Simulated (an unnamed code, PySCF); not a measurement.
Noncovalent pair: H2O (SMILES O) (first 3 atoms) with ClF (SMILES FCl); geometry from B3LYP-D3(BJ)/def2-TZVP.
(charge 0, multiplicity 1):
```tsv
atom	x (Å)	y (Å)	z (Å)
O	-0.3291	0.4642	0.0271
H	-0.7149	-0.3333	-0.3545
H	0.5468	0.5502	-0.3677
F	0.3884	-0.5025	3.9660
Cl	0.0851	-0.0926	2.3757
```

Counterpoise-corrected where a basis set is named; no monomer relaxation.

Cores are frozen in the correlated methods. CBS(a, b) extrapolates the correlation energy as X⁻³ and adds the Hartree–Fock energy of set b.

Programs: unnamed code; PySCF for the dispersion terms.

The comparison value is -5.37 kcal/mol (MP2/CBS(aug-cc-pV(T+d)Z, aug-cc-pV(Q+d)Z) + ΔCCSD(T)/aug-cc-pV(T+d)Z). It is a level with limits of its own, not the exact answer.

Question: Order these levels by how close they come to the comparison value for the interaction energy, closest first: PBE-D4/def2-TZVPPD, revPBE-D3(BJ)/def2-TZVPPD, BHLYP-D4/def2-TZVPPD, PBE/def2-TZVPPD. Give each level's value less the comparison value.

Answer: BHLYP-D4/def2-TZVPPD (-0.81 kcal/mol), revPBE-D3(BJ)/def2-TZVPPD (-1.38 kcal/mol), PBE/def2-TZVPPD (-2.49 kcal/mol), PBE-D4/def2-TZVPPD (-3.09 kcal/mol)
